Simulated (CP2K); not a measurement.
# CH4MgO (MgMe(OH)): PM6

What is the vertical electron affinity of CH4MgO (MgMe(OH)) at PM6? 

The calculation is run with CP2K 2026.2.

2 further runs of the same task are left out: 2 set aside as unsound or not needed.

## (1) The molecule

CH4MgO has 7 atoms, charge 0, and is taken as a singlet. SMILES: `[CH3][Mg][OH]`. Geometry: a GFN2-xTB relaxation, a rough one for these elements and not checked as a minimum.

Bond lengths: Mg1–C2 2.068 Å, Mg1–O6 1.695 Å, C2–H3 1.083 Å, C2–H4 1.083 Å, C2–H5 1.083 Å, O6–H7 0.950 Å. Angles: C2–Mg1–O6 131.5°, Mg1–C2–H3 107.7°, Mg1–C2–H4 109.4°, Mg1–C2–H5 110.2°, Mg1–O6–H7 177.1°, H3–C2–H4 109.6°, H3–C2–H5 110.0°, H4–C2–H5 109.9°.

## (2) A single-point energy at PM6

Input file gas.inp:

```
&GLOBAL
   PROJECT_NAME gas
   RUN_TYPE ENERGY
   PRINT_LEVEL MEDIUM
&END GLOBAL

&FORCE_EVAL
   METHOD QS
   &DFT
      &QS
         METHOD PM6
         EPS_DEFAULT 1.0E-10
         &SE
            &COULOMB
               CUTOFF [angstrom] 50
               RC_RANGE [angstrom] 0
            &END COULOMB
            &EXCHANGE
               CUTOFF [angstrom] 50
               RC_RANGE [angstrom] 0
            &END EXCHANGE
         &END SE
      &END QS
      &POISSON
         PERIODIC NONE
         POISSON_SOLVER ANALYTIC
      &END POISSON
      &SCF
         SCF_GUESS ATOMIC
         EPS_SCF 1.0E-06
         MAX_SCF 100
         ADDED_MOS 2
         &DIAGONALIZATION
            ALGORITHM STANDARD
         &END DIAGONALIZATION
         &MIXING
            METHOD DIRECT_P_MIXING
            ALPHA 0.4
         &END MIXING
      &END SCF
      &PRINT
         &MOMENTS
            PERIODIC F
            REFERENCE COM
            MAX_MOMENT 1
         &END MOMENTS
         &MO ON
            ENERGIES T
            OCCUPATION_NUMBERS T
            NDIGITS 6
            &EACH
               QS_SCF 0
            &END EACH
            ADD_LAST NUMERIC
         &END MO
         &HIRSHFELD OFF
         &END HIRSHFELD
      &END PRINT
   &END DFT
   &SUBSYS
      &CELL
         ABC 13.6 13.8 16.7
         PERIODIC NONE
      &END CELL
      &COORD
         Mg     6.006450     7.127800     8.168680
         C      6.518610     6.904580    10.160070
         H      7.593550     6.784600    10.212570
         H      6.033940     6.021920    10.559510
         H      6.215440     7.778080    10.724650
         O      6.806870     6.671520     6.746200
         H      7.291280     6.399790     5.975350
      &END COORD
   &END SUBSYS
&END FORCE_EVAL
```

Run with:

```bash
$ OMP_NUM_THREADS=1 cp2k.psmp -i gas.inp -o gas.out
```

The program printed:

```text
CP2K| version string:                                       CP2K version 2026.2
[...]
 GLOBAL| Method name                                                        CP2K
[...]
 GLOBAL| Run type                                                         ENERGY
[...]
                             - Atoms:                                          7
[...]
                             - Spherical basis functions:                     16
[...]
 Number of electrons:                                                         16
[...]
     1 P_Mix/Diag. 0.40E+00    0.0     0.82484312       -13.9263328402 -1.39E+01
[...]
    16 DIIS/Diag.  0.23E-06    0.0     0.00000063       -18.0897128344 -8.35E-12
  *** SCF run converged in    16 steps ***
  Core-core repulsion energy [eV]:                            561.59835000270573
  Core Hamiltonian energy [eV]:                              -835.84953513029632
  Two-electron integral energy [eV]:                         -435.98986932764637
  Electronic energy [eV]:                                   -1053.84446979411950
  Total energy [eV]:                                         -492.24611979141372
  Atomic reference energy [eV]:                               489.89813671452180
  Heat of formation [kcal/mol]:                               -54.14578034311556
[...]
 SE_DIPOLE| Moment [Debye]          1.51788203      -0.81923718      -0.54788289
 SE_DIPOLE| Derivative [a.u.]       0.00000000       0.00000000       0.00000000
 ENERGY| Total FORCE_EVAL ( QS ) energy [hartree]            -18.089712834388326
[...]
```

It took 0.84 s on 1 thread of Intel Xeon 6975P-C (Granite Rapids), shared host; peak memory 0.19 GiB.

## (3) The doublet anion, same level

Input file molecule.inp:

```
&GLOBAL
   PROJECT_NAME molecule
   RUN_TYPE ENERGY
   PRINT_LEVEL MEDIUM
&END

&FORCE_EVAL
   METHOD QUICKSTEP
   &DFT
      CHARGE -1
      MULTIPLICITY 2
      SPIN_POLARIZED T
      &QS
         METHOD PM6
         EPS_DEFAULT 1.0E-10
         &SE
            &COULOMB
               CUTOFF [angstrom] 50
               RC_RANGE [angstrom] 0
            &END
            &EXCHANGE
               CUTOFF [angstrom] 50
               RC_RANGE [angstrom] 0
            &END
         &END
      &END
      &POISSON
         PERIODIC NONE
         POISSON_SOLVER ANALYTIC
      &END
      &SCF
         SCF_GUESS ATOMIC
         EPS_SCF 1.0E-06
         MAX_SCF 100
         ADDED_MOS 8
         &DIAGONALIZATION
            ALGORITHM STANDARD
         &END
         &MIXING
            METHOD DIRECT_P_MIXING
            ALPHA 0.4
         &END
      &END
      &PRINT
         &MOMENTS
            PERIODIC F
            REFERENCE COM
            MAX_MOMENT 1
         &END
         &MO ON
            ENERGIES T
            OCCUPATION_NUMBERS T
            NDIGITS 6
            &EACH
               QS_SCF 0
            &END
            ADD_LAST NUMERIC
         &END
         &HIRSHFELD OFF
         &END
      &END
   &END
   &SUBSYS
      &CELL
         ABC 13.6 13.8 16.7
         PERIODIC NONE
      &END
      &COORD
         Mg     6.006450     7.127800     8.168680
         C      6.518610     6.904580    10.160070
         H      7.593550     6.784600    10.212570
         H      6.033940     6.021920    10.559510
         H      6.215440     7.778080    10.724650
         O      6.806870     6.671520     6.746200
         H      7.291280     6.399790     5.975350
      &END
   &END
&END
```

Run with:

```bash
$ OMP_NUM_THREADS=1 cp2k.psmp -i molecule.inp -o molecule.out
```

The program printed:

```text
CP2K| version string:                                       CP2K version 2026.2
[...]
 GLOBAL| Method name                                                        CP2K
[...]
 GLOBAL| Run type                                                         ENERGY
[...]
 *** WARNING in qs_environment.F:2210 :: More added MOs requested than     ***
 *** available. The full set of unoccupied MOs will be used. Use           ***
 *** 'ADDED_MOS -1' to always use all available MOs and to get rid of this ***
[...]
                             - Atoms:                                          7
[...]
                             - Spherical basis functions:                     16
[...]
 Number of electrons:                                                          9
[...]
     1 P_Mix/Diag. 0.40E+00    0.0     0.67854147       -14.0542872963 -1.41E+01
[...]
    20 DIIS/Diag.  0.11E-06    0.0     0.00000031       -18.0763969989 -1.21E-11
  *** SCF run converged in    20 steps ***
  Core-core repulsion energy [eV]:                            561.59835000270573
  Core Hamiltonian energy [eV]:                              -845.57397848073958
  Two-electron integral energy [eV]:                         -415.81629800702410
  Electronic energy [eV]:                                   -1053.48212748425158
  Total energy [eV]:                                         -491.88377748154591
  Atomic reference energy [eV]:                               489.89813671452180
  Heat of formation [kcal/mol]:                               -45.78996751285860
[...]
 SE_DIPOLE| Moment [Debye]         -1.31009373       0.68928150       0.21131581
 SE_DIPOLE| Derivative [a.u.]       0.00000000       0.00000000       0.00000000
 ENERGY| Total FORCE_EVAL ( QS ) energy [hartree]            -18.076396998935859
[...]
```

Run time: 0.9 s. Hardware: 1 thread of Intel Xeon 6975P-C (Granite Rapids), shared host; peak memory 0.19 GiB.

## (4) Outcome

Level: PM6.

| quantity | value |
| --- | --- |
| singlet CH4MgO: total energy | -18.08971 Eh |
| singlet CH4MgO: dipole moment | 1.81 D |
| singlet CH4MgO: HOMO energy | -10.31 eV |
| singlet CH4MgO: LUMO energy | 0.57 eV |
| singlet CH4MgO: HOMO–LUMO gap | 10.88 eV |
| singlet CH4MgO: heat of formation | -54.1 kcal/mol |
| doublet anion: total energy | -18.07640 Eh |
| doublet anion: HOMO energy (highest over α and β) | 0.15 eV |
| doublet anion: LUMO energy (lowest over α and β) | 6.39 eV |
| doublet anion: heat of formation | -45.8 kcal/mol |
| vertical electron affinity (to the doublet anion) | -0.362 eV |

In words: The anion lies 0.36 eV (8.4 kcal/mol) above the neutral: the electron isn't bound at this level. The HOMO (doublet anion) lies at positive energy, 0.15 eV: the electron is unbound at this level or held by a compact basis; values depend on the basis.
